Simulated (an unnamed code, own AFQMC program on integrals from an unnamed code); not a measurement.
CH2ClNSi, singlet: energetics from AFQMC and coupled cluster

```yaml
atoms:
  - { symbol: N, position_ang: [0.7192, -2.1966, 0.8753] }
  - { symbol: C, position_ang: [0.4158, -1.1527, 0.4719] }
  - { symbol: Si, position_ang: [-0.0510, 0.5257, -0.1676] }
  - { symbol: Cl, position_ang: [-1.9058, 0.3863, -1.0350] }
  - { symbol: H, position_ang: [0.9587, 0.9201, -1.1790] }
  - { symbol: H, position_ang: [-0.0949, 1.4532, 0.9881] }
```

Geometry: a PBE0/def2-SVP stationary point, not shown to be a minimum. Basis def2-TZVP. Only valence electrons are correlated. Integrals, coupled cluster, full CI and functionals: unnamed code; the random walks run on the same integrals in our own AFQMC program. ph-AFQMC/CISD is guided by a CISD state made of CCSD amplitudes; releasing the constraint for a short imaginary time cuts its bias at the price of noise, slowly where states lie close. Uncertainties: one standard error, sampling alone.

Best estimates are CCSD(T) at the basis-set limit (def2-TZVPP/QZVPP) plus the step from CCSD(T) to the highest rung at hand in def2-TZVP, named in the table (released AFQMC can keep some 10 meV of bias). Fragments are relaxed and keep their bonds. No zero-point, core-correlation or spin–orbit terms. Other levels are in def2-TZVP; a dash marks a level that is missing or breaks spin symmetry for a member.

Cautions: CH₂ClNSi (singlet): the released value is read at 1.00 1/Eh with a noise of 13 meV, more than in the cases checked (meV from the phaseless value at times in 1/Eh: -17 ± 11 at 0.24, -10 ± 11 at 0.50, -26 ± 13 at 1.00); CH₂NSi (doublet): unrestricted determinant slightly spin contaminated (⟨S²⟩ 0.84 against 0.75), the released value is read at 1.00 1/Eh (meV from the phaseless value at times in 1/Eh: -10 ± 8 at 0.24, -15 ± 8 at 0.50, -14 ± 6 at 1.00); CHClNSi (doublet): unrestricted determinant slightly spin contaminated (⟨S²⟩ 0.82 against 0.75), the released value is read at 1.00 1/Eh with a noise of 13 meV, more than in the cases checked (meV from the phaseless value at times in 1/Eh: -21 ± 9 at 0.24, -25 ± 10 at 0.50, -11 ± 13 at 1.00).

| process | best estimate (kJ/mol) | highest rung |
| --- | --- | --- |
| Si3–Cl4 → CH2NSi (doublet; N–C–SiH2) + Cl (doublet) | 465 ± 1 | released AFQMC |
| Si3–H5 → CHClNSi (doublet; N–C–SiH–Cl) + H (doublet) | 407 ± 2 | released AFQMC |
| to free atoms | 2285 ± 1 | released AFQMC |

Errors against the best estimates in kJ/mol, the processes numbered in the order above:

```csv
level,"error, 1","error, 2","error, 3"
MP2,21,-8,-20
CCSD(T),-20,-13,-94
ph-AFQMC/CISD,-21 ± 1,-14 ± 1,-94 ± 0.8
CCSD(T)/CBS,1,0,-1
PBE,-20,-34,41
r2SCAN,-20,-27,-16
PBE0,-20,-27,-24
B3LYP,-33,-15,-31
wB97M-V,2,-2,7
B2PLYP,-20,-14,-27
```

Cost at the first geometry (cards were shared with other jobs): PBE0/def2-TZVP, 6.5 s on 1 thread of AMD EPYC 7R13 Processor (Zen 3), with other jobs on the host; RCCSD(T)/def2-TZVP, 4.2 s on 1 × NVIDIA H100 80GB HBM3 with 1 thread of AMD EPYC 7R13 Processor (Zen 3), on a shared host.

Best estimates are given only where the step beyond CCSD(T) is under 0.3 eV and no member's determinant is very poor (T1 over 0.05, or 0.07 for open shells, ⟨S²⟩ too high by 0.3, two states mixed), so the hardest cases are missing from such tables.

The functionals ran in a triple-zeta set and keep a basis error of their own, a few kJ/mol for each bond in atomization energies and more for double hybrids, so close places among them and the extrapolated levels can swap.

Each member of a difference takes its own highest rung, so a best estimate needn't equal the limit plus the step of one row. Released energies are given only where the last usable release times agree within the noise; a slower fall can still hide under it.
